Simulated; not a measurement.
# doublet AlH+: levels of theory compared

We compute a comparison of 6 runs (U-wB97M-V/3-21G, U-wB97X/3-21G, UPBE0/3-21G, U-wB97M-V/cc-pVTZ, UB3LYP/cc-pVTZ, UBCCD(T)/3-21G) of doublet AlH+. 

The results are computed with an electronic-structure code.

53 further runs of the same task are left out: 53 set aside as unsound or not needed.

### 1 The molecule

The species is AlH+ (2 atoms), meant as a doublet with charge +1. SMILES of the parent species: `[AlH]`. The shape comes from GFN2-xTB, which is rough for such elements, and wasn't checked as a minimum. That shape belongs to the parent species and isn't relaxed for this state.

Bond lengths: Al1–H2 1.613 Å.

### 2 The energy at U-wB97M-V/3-21G (run 1)

File run.yaml:

```yaml
crystal:
  periodic: [false, false, false]
  atoms:
    - {symbol: Al, position_ang: [0.000000, 0.000000, 0.000000]}
    - {symbol: H, position_ang: [0.000000, 0.000000, 1.613470]}
basis:
  gaussian:
    orbitals: 3-21G.json
magnetization:
  spin_polarized: true
  initial_magnetization: 1
total_charge: 1
accuracy: high
hamiltonian:
  xc: {name: wB97M-V}
```

The basis set 3-21G is read from a file made from the Basis Set Exchange's data (not shown).

The run is started by

```
$ dft run run.yaml --threads 1 --pin off --max-ram 2610MiB --events-out events.jsonl --progress --plain --runs-dir runs
```

The program printed:

```text
Warning: RAYON_NUM_THREADS=1 ignored (pool sized by the plan → 1); use --threads N
Functional definition: wB97M-V
  name "wB97M-V"
  parameter omega = 0.3/bohr
  parameter cx = 0.15
  parameter cx01 = 1.007
  parameter cx10 = 0.259
  parameter css00 = 0.443
  parameter css04 = -1.437
  parameter css10 = -4.535
  parameter css20 = -3.390
  parameter css43 = 4.278
  parameter cos00 = 1.000
  parameter cos10 = 1.358
  parameter cos20 = 2.924
  parameter cos21 = -8.812
  parameter cos60 = -1.390
  parameter cos61 = 9.142
  parameter b = 6.0
  parameter c = 0.01
  gx(w, u) = 1 - cx + cx01*u + cx10*w
  gss(w, u) = css00 + css04*u^4 + css10*w + css20*w^2 + css43*w^4*u^3
  gos(w, u) = cos00 + cos10*w + (cos20 + cos21*u)*w^2 + (cos60 + cos61*u)*w^6
  exchange = spin_sum(e_x_unif_sr(omega)*gx(b97_w, b97_u_x)) + cx*exact_x_sr(omega) + exact_x_lr(omega)
  correlation = spin_sum(e_c_pw_mod_same_spin*gss(b97_w, b97_u_same))
      + integral(e_c_pw_mod_opposite_spin*gos(b97_w_opposite, b97_u_opposite)) + vv10(b, c)
280 factors; integrals over basis functions are off by at most 2.6e-9 eV
121 factors; integrals over basis functions are off by at most 9.4e-10 eV
mean field evaluation 1: about -6565.9774 eV, gradient 6.5e0 eV
mean field evaluation 2: about -6566.4583 eV, gradient 1.6e0 eV
mean field evaluation 4: about -6566.4815 eV, gradient 3.4e-1 eV
mean field evaluation 8: about -6566.4839 eV, gradient 2.6e-2 eV
mean field evaluation 16: about -6566.4840 eV, gradient 9.7e-7 eV
mean field -6566.48395781 eV, -241.3138345267 hartree, gradient 8.8e-8 eV, S^2 0.755715; 0 other end points of the search recorded, 0 dependent functions left out
reference -6566.48396077 eV, -241.3138346357 hartree; 7, 6 occupied and 8, 9 virtual orbitals, 280 factors
Total energy: -6566.48396077 eV, -241.3138346357 hartree
```

Run time: 7.5 s. Hardware: 1 thread of Intel Xeon Platinum 8259CL at 2.50GHz (Skylake/Cascade Lake), shared host; peak memory 0.32 GiB.

### 3 A single-point energy at U-wB97X/3-21G (run 2)

File job.yaml:

```yaml
crystal:
  periodic: [false, false, false]
  atoms:
    - {symbol: Al, position_ang: [0.000000, 0.000000, 0.000000]}
    - {symbol: H, position_ang: [0.000000, 0.000000, 1.613470]}
basis:
  gaussian: {orbitals: 3-21G.json}
magnetization: {spin_polarized: true, initial_magnetization: 1}
total_charge: 1
hamiltonian: {xc: {name: wB97X}}
accuracy: high
```

The basis set 3-21G is read from a file made from the Basis Set Exchange's data (not shown).

The run is started by

```
$ dft run job.yaml --threads 1 --pin off --max-ram 2610MiB --events-out events.jsonl --progress --plain --runs-dir runs
```

The program printed (excerpt; [...] marks lines left out):

```text
Warning: RAYON_NUM_THREADS=1 ignored (pool sized by the plan → 1); use --threads N
Functional definition: wB97X
  name "wB97X"
[...]
      + exact_x_lr(omega)
[...]
      + integral(e_c_pw_opposite_spin*poly(b97_u_opposite, 1, cos1, cos2, cos3, cos4))
280 factors; integrals over basis functions are off by at most 2.6e-9 eV
121 factors; integrals over basis functions are off by at most 9.4e-10 eV
[...]
mean field -6566.56120335 eV, -241.3166732482 hartree, gradient 2.0e-8 eV, S^2 0.756983; 0 other end points of the search recorded, 0 dependent functions left out
reference -6566.56120169 eV, -241.3166731869 hartree; 7, 6 occupied and 8, 9 virtual orbitals, 280 factors
Total energy: -6566.56120169 eV, -241.3166731869 hartree
```

It took 5.1 s on 1 thread of Intel Xeon Platinum 8259CL at 2.50GHz (Skylake/Cascade Lake), shared host; peak memory 0.27 GiB.

Runs 3 to 5 aren't shown in full; the table further down has their settings and results.

### 4 A single-point energy at UBCCD(T)/3-21G (run 6)

File in.yaml:

```yaml
crystal:
  periodic: [false, false, false]
  atoms:
    - {symbol: Al, position_ang: [0.000000, 0.000000, 0.000000]}
    - {symbol: H, position_ang: [0.000000, 0.000000, 1.613470]}
basis:
  gaussian:
    orbitals: 3-21G.json
accuracy: high
correlation:
  method: bccd_t
  frozen_orbitals: {Al: 5, H: 0}
total_charge: 1
magnetization:
  spin_polarized: true
  initial_magnetization: 1
scf:
  omitted_lower_state_checks: [cluster_reference, increment]
```

The basis set 3-21G is read from a file made from the Basis Set Exchange's data (not shown).

The run is started by

```
$ dft run in.yaml --threads 1 --pin off --max-ram 2610MiB --events-out events.jsonl --progress --plain --runs-dir runs
```

The program printed:

```text
Warning: RAYON_NUM_THREADS=1 ignored (pool sized by the plan → 1); use --threads N
[... 11 lines left out ...]
5 core orbitals not correlated: weight in the atoms' cores, before any rotation towards them, 1.000 or more for the frozen orbitals, at most 0.000 for the correlated occupied ones
[... 21 lines left out ...]
Total energy: -6554.97093310 eV, -240.8907386725 hartree
Checks for a lower state left out: cluster_reference, increment
```

It took 0.42 s on 1 thread of Intel Xeon Platinum 8259CL at 2.50GHz (Skylake/Cascade Lake), shared host.

### 5 Overview of the runs

| run | level | frozen core orbitals | energy (Eh) | ⟨S²⟩ | wall time |
| --- | --- | --- | --- | --- | --- |
| 1 | U-wB97M-V/3-21G | – | -241.313835 | 0.756 | 7.5 s |
| 2 | U-wB97X/3-21G | – | -241.316673 | 0.757 | 5.1 s |
| 3 | UPBE0/3-21G | – | -241.213597 | 0.758 | 1.4 s |
| 4 | U-wB97M-V/cc-pVTZ | – | -242.663645 | 0.757 | 12 s |
| 5 | UB3LYP/cc-pVTZ | – | -242.704669 | 0.758 | 2 s |
| 6 | UBCCD(T)/3-21G | 5 | -240.890739 | 0.778 | 0.42 s |

### 6 Results

| quantity | value |
| --- | --- |
| run 6: total energy | -240.89074 Eh |
| run 6: correlation energy (5 core orbitals frozen) | -30.2 mEh |
| run 6: (T) correction | -0.29 mEh |
| run 6: ⟨S²⟩ of the reference determinant | 0.778 |

**Reading.** Totals of different functionals can't be ranked against each other. All runs together took 28 s, the longest 12 s.
